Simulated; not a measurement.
Relaxation of C2H3N (intended: SMILES CC#N; force-field geometry of the drawing). Method: PBE/def2-TZVP, restricted as run.

Input:
```yaml
crystal:
  periodic: [false, false, false]
  atoms:
    - { symbol: C, position_ang: [-0.4955, 0.0049, -0.0092] }
    - { symbol: C, position_ang: [0.9673, -0.0096, 0.018] }
    - { symbol: N, position_ang: [2.1243, -0.0211, 0.0394] }
    - { symbol: H, position_ang: [-0.86, -0.7663, -0.7185] }
    - { symbol: H, position_ang: [-0.8866, -0.2123, 1.0061] }
    - { symbol: H, position_ang: [-0.8496, 1.0044, -0.3357] }
basis:
  gaussian: { orbitals: def2-TZVP }
hamiltonian:
  xc: pbe
magnetization:
  spin_polarized: false
relax:
  f_tol: 0.004
  max_steps: 150
  escape_saddle: false
```

Output:

```
[...]
integrals: 0.02 GiB planned
647 factors; their error is unknown
mean field: 0.24 GiB planned
mean field evaluation 1: about -3601.1989 eV, gradient 6.1e1 eV
mean field evaluation 2: about -3590.0459 eV, gradient 8.8e1 eV
mean field evaluation 4: about -3609.1396 eV, gradient 4.6e0 eV
mean field evaluation 8: about -3609.1780 eV, gradient 3.8e-1 eV
mean field evaluation 16: about -3609.1782 eV, gradient 1.5e-5 eV
mean field -3609.17823420 eV, -132.6348537179 hartree, gradient 1.5e-5 eV, S^2 0.000000; 0 other end points of the search recorded, 0 dependent functions left out
the calculation of the forces begins
reference -3609.17826239 eV, -132.6348547539 hartree; 11, 11 occupied and 100, 100 virtual orbitals, 647 factors
relax step   1: F+E_penalty+E_count = -3609.17823420 eV  Δ(F+E_penalty+E_count) = +0.000e0 eV  max|allowed force component| = 8.436e-1 eV/Å  Δτ_max = 0.0000 Å  (26 SCF iters, accepted)
these checks for a lower state are left out or cut short: starts, cluster_reference, orbital_swaps, neighbouring_geometries, increment
integrals: 0.02 GiB planned
647 factors; their error is unknown
mean field: 0.24 GiB planned
mean field -3609.18768349 eV, -132.6352009732 hartree, gradient 1.4e-5 eV, S^2 0.000000; 0 other end points of the search recorded, 0 dependent functions left out
the calculation of the forces begins
reference -3609.18771163 eV, -132.6352020071 hartree; 11, 11 occupied and 100, 100 virtual orbitals, 647 factors
relax step   2: F+E_penalty+E_count = -3609.18768349 eV  Δ(F+E_penalty+E_count) = -9.449e-3 eV  max|allowed force component| = 1.283e-1 eV/Å  Δτ_max = 0.0117 Å  (31 SCF iters, accepted)
these checks for a lower state are left out or cut short: starts, cluster_reference, orbital_swaps, neighbouring_geometries, increment
integrals: 0.02 GiB planned
647 factors; their error is unknown
mean field: 0.24 GiB planned
mean field -3609.18853559 eV, -132.6352322872 hartree, gradient 1.4e-5 eV, S^2 0.000000; 0 other end points of the search recorded, 0 dependent functions left out
the calculation of the forces begins
reference -3609.18856369 eV, -132.6352333198 hartree; 11, 11 occupied and 100, 100 virtual orbitals, 647 factors
relax step   3: F+E_penalty+E_count = -3609.18853559 eV  Δ(F+E_penalty+E_count) = -8.521e-4 eV  max|allowed force component| = 2.339e-2 eV/Å  Δτ_max = 0.0042 Å  (31 SCF iters, accepted)
these checks for a lower state are left out or cut short: starts, cluster_reference, orbital_swaps, neighbouring_geometries, increment
integrals: 0.02 GiB planned
647 factors; their error is unknown
mean field: 0.24 GiB planned
mean field evaluation 32: about -3609.2066 eV, gradient 1.3e-4 eV
mean field -3609.18854446 eV, -132.6352326130 hartree, gradient 1.4e-5 eV, S^2 0.000000; 0 other end points of the search recorded, 0 dependent functions left out
the calculation of the forces begins
reference -3609.18857256 eV, -132.6352336457 hartree; 11, 11 occupied and 100, 100 virtual orbitals, 647 factors
relax step   4: F+E_penalty+E_count = -3609.18854446 eV  Δ(F+E_penalty+E_count) = -8.866e-6 eV  max|allowed force component| = 6.374e-3 eV/Å  Δτ_max = 0.0004 Å  (31 SCF iters, accepted)
these checks for a lower state are left out or cut short: starts, cluster_reference, orbital_swaps, neighbouring_geometries, increment
integrals: 0.02 GiB planned
647 factors; their error is unknown
mean field: 0.24 GiB planned
mean field -3609.18854503 eV, -132.6352326339 hartree, gradient 1.4e-5 eV, S^2 0.000000; 0 other end points of the search recorded, 0 dependent functions left out
the calculation of the forces begins
reference -3609.18857313 eV, -132.6352336666 hartree; 11, 11 occupied and 100, 100 virtual orbitals, 647 factors
relax step   5: F+E_penalty+E_count = -3609.18854503 eV  Δ(F+E_penalty+E_count) = -5.687e-7 eV  max|allowed force component| = 2.177e-4 eV/Å  Δτ_max = 0.0001 Å  (31 SCF iters, accepted)
integrals: 0.02 GiB planned
647 factors; their error is unknown
mean field: 0.24 GiB planned
mean field evaluation 64: about -3609.1885 eV, gradient 4.8e-4 eV
mean field -3609.18854503 eV, -132.6352326339 hartree, gradient 1.4e-5 eV, S^2 0.000000; 1 other end points of the search recorded, 0 dependent functions left out
the calculation of the forces begins
reference -3609.18857313 eV, -132.6352336666 hartree; 11, 11 occupied and 100, 100 virtual orbitals, 647 factors
Total energy: -3609.18857313 eV, -132.6352336666 hartree
Atom 0 at    -0.487682     0.004841    -0.009030 Å, force    -0.000201     0.000014     0.000040 eV/Å
Atom 1 at     0.965944    -0.009584     0.017958 Å, force     0.000218    -0.000034    -0.000110 eV/Å
Atom 2 at     2.128200    -0.021128     0.039496 Å, force     0.000013     0.000019     0.000067 eV/Å
Atom 3 at    -0.863575    -0.754871    -0.708255 Å, force    -0.000015     0.000057     0.000051 eV/Å
Atom 4 at    -0.889717    -0.208997     0.990977 Å, force    -0.000003     0.000015    -0.000070 eV/Å
Atom 5 at    -0.853271     0.989739    -0.331046 Å, force    -0.000011    -0.000071     0.000022 eV/Å
Dipole moment:    -0.822777     0.008169    -0.015263 e Å
```

Vibrations at the relaxed geometry, end of the output:

```
mean field -3609.18852526 eV, -132.6352319075 hartree, gradient 1.2e-6 eV, S^2 0.000000; 0 other end points of the search recorded, 0 dependent functions left out
the calculation of the forces begins
reference -3609.18855337 eV, -132.6352329404 hartree; 11, 11 occupied and 100, 100 virtual orbitals, 647 factors
Total energy: -3609.18857313 eV, -132.6352336667 hartree
Atom 0 at    -0.487682     0.004841    -0.009030 Å, force    -0.000201     0.000012     0.000041 eV/Å
Atom 1 at     0.965944    -0.009584     0.017958 Å, force     0.000227    -0.000033    -0.000109 eV/Å
Atom 2 at     2.128200    -0.021128     0.039496 Å, force     0.000004     0.000018     0.000066 eV/Å
Atom 3 at    -0.863575    -0.754871    -0.708255 Å, force    -0.000015     0.000057     0.000050 eV/Å
Atom 4 at    -0.889717    -0.208997     0.990977 Å, force    -0.000004     0.000015    -0.000070 eV/Å
Atom 5 at    -0.853271     0.989739    -0.331046 Å, force    -0.000012    -0.000070     0.000021 eV/Å
Dipole moment:    -0.822777     0.008169    -0.015263 e Å
Vibrations: 372.52 372.53 923.61 1017.30 1017.30 1354.19 1418.77 1418.78 2281.60 2985.66 3059.08 3059.11 cm⁻¹, zero-point energy 1.195236 eV
```

Outcome: the intended bonds are there; minimum. Bonds are judged by distance (1.2 times the sum of covalent radii, 1.32 for bridging hydrogen, 1.5 where pieces are held stiffly; atoms across a flat four-ring of two O, N, S or halogen bridges, and doubly bridged s-block atoms, are not joined).
